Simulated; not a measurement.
Results of r²SCAN (plane waves, PAW) for wurtzite MgTe.

Settings: plane-wave cutoff 560 eV, 12×12×6 k mesh (along the axes of the cell as run), Fermi–Dirac smearing 0.01 eV, scalar-relativistic PAW data made under PBE.

Shape and atoms are relaxed at each volume.

The direct gap at Γ against volume; x = 100 ln(V/33.822 Å³). One gap is withheld.

```json
[
 {"V (Å³/atom)": "32.469", "x": "-4.08", "gap (eV)": "?"},
 {"V (Å³/atom)": "33.145", "x": "-2.02", "gap (eV)": "3.261"},
 {"V (Å³/atom)": "33.822", "x": "0.00", "gap (eV)": "3.161"},
 {"V (Å³/atom)": "34.498", "x": "1.98", "gap (eV)": "3.065"},
 {"V (Å³/atom)": "35.175", "x": "3.92", "gap (eV)": "2.972"}
]
```

Q: Fit a straight line to the rows shown, give the volume deformation potential and predict the withheld gap.

A: Means of the 4 rows: x̄ = 0.970, ȳ = 3.1147 eV. Σ(x − x̄)(y − ȳ) = -0.9535 and Σ(x − x̄)² = 19.604, so the slope is -0.0486 eV per unit of x, and dE_g/d ln V = -4.9 eV. At x = -4.08: 3.1147 + (-0.0486) × (-4.08 − (0.970)) = 3.360 eV. The run gives 3.364 eV, 0.004 eV above the line.

Spin–orbit coupling is not included; with these elements it can move the gap by several tenths of an eV or more.
